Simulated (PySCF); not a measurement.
Ranking problems on computed properties.

Species are written as SMILES; each is one conformer at its optimised geometry, gas phase, non-relativistic unless stated. Electronic properties by PySCF.

The conformers computed, where there is a choice (atom-mapped SMILES and torsion angles):
- `[H]/[N:5]=[C:3](\[O:2][CH3:1])[CH3:4]`: C1–O2–C3–C4 179°
- `[CH3:1][CH2:2][CH2:3][O:4][C:5](=[O:6])[CH2:7][CH3:8]`: C1–C2–C3–O4 176°, C2–C3–O4–C5 86°, C3–O4–C5–O6 0°, O4–C5–C7–C8 -177°
- `[CH2:1]=[C:2]([CH3:3])/[CH:4]=[CH:5]/[Cl:6]`: C1–C2–C4–C5 180°
- `[CH3:1][O:2][C:3](=[O:4])[O:5][CH3:6]`: C1–O2–C3–O4 0°, O2–C3–O5–C6 180°
- `[CH3:1][NH:2][C:3]([CH3:4])=[O:5]`: C1–N2–C3–C4 180°

Question: Rank by HOMO energy, highest first (wB97X-D/def2-SVPD at PBE0-D3(BJ)/def2-SVP geometries).
A. `CC(F)=C(F)F`
B. `[H]/N=C(/C)OC`
C. `CCCOC(=O)CC`
D. `C=C(C)/C=C/Cl`

Answer: D (-8.46 eV), A (-9.11 eV), B (-9.82 eV), C (-9.93 eV).

Question: By how much do the two ends of that ranking differ?

Answer: By 1.47 eV, between `C=C(C)/C=C/Cl` and `CCCOC(=O)CC`.

Question: Rank by electronic spatial extent ⟨r²⟩ about the centre of nuclear charge, highest first (wB97X-D/def2-SVPD at PBE0-D3(BJ)/def2-SVP geometries).
A. `C(C(OCCC)=O)C`
B. `N(=C(/OC)C)/[H]`
C. `CC(F)=C(F)F`
D. `C=C(C)/C=C/Cl`

Answer: A (1481 bohr²), D (1026 bohr²), C (544 bohr²), B (444 bohr²).

Question: Rank by smallest rotational constant, lowest first (PBE0-D3(BJ)/def2-TZVP).
A. `c1n[nH]cc1Br`
B. `C1OCOCO1`
C. `COC(=O)OC`
D. `N(C(C)=O)C`
E. `C(/F)=C/F`
F. `F/C=C/F`

Answer: A (1.127 GHz), C (2.000 GHz), D (2.914 GHz), B (2.973 GHz), F (3.789 GHz), E (4.626 GHz).

Question: By how much do the two ends of that ranking differ?

Answer: By 3.499 GHz, between `F/C=C\F` and `Brc1cn[nH]c1`.

Question: Rank by lowest singlet excitation, lowest first (TDDFT wB97X-D/def2-SVPD at PBE0-D3(BJ)/def2-SVP geometries).
A. `CCCOC(=O)CC`
B. `C=C(C)/C=C/Cl`
C. `[H]/N=C(/C)OC`
D. `CC(F)=C(F)F`

Answer: B (5.54 eV), A (6.03 eV), C (6.61 eV), D (6.73 eV).

Question: By how much do the two ends of that ranking differ?

Answer: By 1.19 eV, between `CC(F)=C(F)F` and `C=C(C)/C=C/Cl`.

Wall-clock times: TDDFT wB97X-D/def2-SVPD (4 runs, 9 to 20 atoms), 28 s to 5.3 min each on one thread; PBE0-D3(BJ)/def2-TZVP geometry optimisation (6 runs, 6 to 12 atoms), 34 s to 5.4 min each on 1 to 2 threads. They ran on various AMD EPYC and Arm Neoverse processors (where recorded). This isn't a like-for-like benchmark. Some hosts were shared with other jobs, which can slow a run.
